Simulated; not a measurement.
Input file:

```yaml
crystal:
  periodic: [false, false, false]
  atoms:
    - {symbol: Ga, position_ang: [-0.010971, -0.247704, 2.057384]}
    - {symbol: P, position_ang: [-0.098378, 0.987170, 0.012871]}
    - {symbol: Ga, position_ang: [0.036160, -0.204537, -2.063102]}
    - {symbol: H, position_ang: [1.280722, 0.947690, 0.000060]}
basis:
  gaussian: {orbitals: STO-3G}
magnetization: {spin_polarized: false}
correlation: {method: mp2, electrons: outside_noble_gas}
```

```sh
$ dft run in.yaml --threads 1 --pin off --events-out ev --progress --plain --max-ram 2393MiB
```

Log:

```
458 factors; integrals over basis functions are off by at most 3.9e-5 eV
mean field evaluation 1: about -112629.6252 eV, gradient 1.1e1 eV
mean field evaluation 2: about -112629.6447 eV, gradient 1.1e1 eV
mean field evaluation 4: about -112630.5473 eV, gradient 2.6e0 eV
mean field evaluation 8: about -112630.7058 eV, gradient 5.6e-1 eV
mean field evaluation 16: about -112631.7210 eV, gradient 5.6e-1 eV
mean field evaluation 32: about -112627.2297 eV, gradient 2.9e1 eV
mean field evaluation 64: about -112624.9704 eV, gradient 3.8e1 eV
mean field evaluation 96: about -112631.2041 eV, gradient 8.2e0 eV
mean field -112631.87605374 eV, -4139.1451003474 hartree, gradient 2.9e-6 eV, S^2 0.000000; 8 other end points of the search recorded, 0 dependent functions left out; unrestricted orbitals would lower it
unrestricted determinant -112640.38001266 eV, -4139.4576150733 hartree, S^2 2.0531
33 core orbitals not correlated, not the lowest: weight in the atoms' cores, before any rotation towards them, 0.740 or more for the frozen orbitals, at most 0.186 for the correlated occupied ones
reference -112631.87605374 eV, -4139.1451003474 hartree; 6, 6 occupied and 7, 7 virtual orbitals, 458 factors
second order -2.14839401 eV of doubles, -0.00000000 eV of singles
WARN: the method's energy lies above the unrestricted determinant's, so it is not that of the lowest state
Total energy: -112634.02444775 eV, -4139.2240523711 hartree
```

Ran on 1 thread of Arm Neoverse V2, shared host: 7.5 s wall, 0.24 GiB peak host memory.
